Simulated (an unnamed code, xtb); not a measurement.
## Ranking isomers of C2OP

4 gas-phase structures of C2OP, found in a search over its isomers (lower ones may exist). Each was relaxed with GFN2-xTB:

A. a doublet given by its coordinates
B. `O=C=C=[P]`, a doublet
C. `[C]#C[O+]=[P-]`, a doublet
D. `[C]#CP=O`, a doublet

A (Å):

```xyz
4

C    -0.3571    0.9642    0.7925
C     0.7436    0.5660    0.3017
O     1.5921   -0.4434    0.0882
P     0.2848   -1.1192    0.9415
```

Close contacts (Å): C1–C2 1.27, C1–P4 2.19, C2–O3 1.34, C2–P4 1.86, O3–P4 1.70.

Problem. Make a reasoned guess at their ranking by r2SCAN-D4/def2-SVP single-point energy.

Solution. Calculated order at r2SCAN-D4/def2-SVP: B (0.0), D (78.3), A (87.6), C (114.3) kcal/mol.

Energies above the lowest of each column, in kcal/mol; the last columns are at B3LYP-D3(BJ)/6-311G** geometries and were run for some of them only (a dash: not run or not comparable):

| structure | GFN2-xTB | HF/STO-3G | r2SCAN-D4/def2-SVP | B3LYP-D3(BJ)/6-311G** | CCSD(T)/def2-SVP |
| --- | --- | --- | --- | --- | --- |
| B | 0.0 | 0.0 | 0.0 | 0.0 | 0.0 |
| D | 42.7 | 69.2 | 78.3 | 70.8 | 81.9 |
| A | 61.2 | 86.3 | 87.6 | relaxes to B | – |
| C | 60.5 | 100.6 | 114.3 | – | – |

Every level run on B puts it lowest or level with the lowest. Frequencies (B3LYP-D3(BJ)/6-311G**) were run for B, D alone. Open shells are spin-unrestricted, some with notable spin contamination. Large T1 diagnostics make some coupled-cluster values less sure.

Over these structures GFN2-xTB departs from r2SCAN-D4/def2-SVP by 15.8 kcal/mol on average once a common shift is removed. The r2SCAN-D4/def2-SVP energy: about 8.6 s on a shared host (unnamed code, xtb 6.7.1 (Pople sets with spherical d functions)).
